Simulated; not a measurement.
The input, for the program:

```yaml
crystal:
  periodic: [false, false, false]
  atoms:
    - {symbol: B, position_ang: [0.000000, 0.000000, 1.165459]}
    - {symbol: O, position_ang: [0.000000, 0.000000, -0.106612]}
    - {symbol: H, position_ang: [0.000000, 0.000000, -1.058847]}
basis:
  gaussian: {orbitals: cc-pVDZ}
magnetization: {spin_polarized: false}
hamiltonian: {xc: {name: B3LYP}}
correlation: {method: ccsdtqp, electrons: outside_noble_gas, diis_vectors: 2}
accuracy: high
```

```sh
$ dft run in.yaml --threads 1 --pin off --events-out ev --progress --plain --max-ram 2393MiB
```

(1) How does this run end?

Results:

(1) Refused. The input was made wrong on purpose (a method name that the input doesn't accept), so the run isn't a sound calculation of what was asked.
```
Error: YAML parse error: error: line 11 column 23: unknown variant `ccsdtqp`, expected one of mp2, rpa, ccsd, ccsd_t, bccd, bccd_t, ccsdt, ccsdt_q, ccsdt_q_b, ccsdtq, fci, sc_nevpt2, fic_nevpt4_sd, fic_mrcisd_q, fic_mrcisd_q_relaxed
  --> <input>:11:23
   |
 9 | magnetization: {spin_polarized: false}
10 | hamiltonian: {xc: {name: B3LYP}}
11 | correlation: {method: ccsdtqp, electrons: outside_noble_gas, diis_vectors: 2}
   |                       ^ unknown variant `ccsdtqp`, expected one of mp2, rpa, ccsd, ccsd_t, bccd, bccd_t, ccsdt, ccsdt_q, ccsdt_q_b, ccsdtq, fci, sc_nevpt2, fic_nevpt4_sd, fic_mrcisd_q, fic_mrcisd_q_relaxed
12 | accuracy: high
   |
```

Time and hardware: the CCSD(T)/cc-pVDZ run behind this (3 atoms in its input) lasted 0.03 s of wall time on one thread of Arm Neoverse V1. The host was shared with other jobs. The program was a development build.
